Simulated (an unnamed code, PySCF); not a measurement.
For zinc-blende AlN (metastable phase), r²SCAN-D4 in the unnamed code (plane waves, PAW) gives:

| Property | Result |
|---|---|
| equilibrium lattice constant a | 4.358 Å |
| bulk modulus | 213 GPa |
| cohesive energy | 5.91 eV/atom |

Question: What does MP2 (PySCF, GTH pseudopotentials with an all-electron, non-relativistic correction, Gaussian bases, extrapolated in basis and k-mesh) give for the same quantities?

Answer: 
- lattice constant a: 4.388 Å (rises by 0.7 %)
- bulk modulus: 205 GPa (falls by 3.8 %)
- cohesive energy: 6.20 eV/atom (goes up by 0.29 eV/atom)

Changes are worked out from the printed values. The extrapolated MP2 values are uncertain by at least 0.02 Å in a and 3 % in the bulk modulus, so the shifts in these two are barely resolved.

Unless a cell is named, each level is at its own relaxed cell (r²SCAN-D4 10.35, MP2 10.56 Å³/atom).

The unnamed code's density-functional and Hartree–Fock values are scalar-relativistic unless marked +SOC, with PAW data made under PBE.

The unnamed code is a first-principles code.
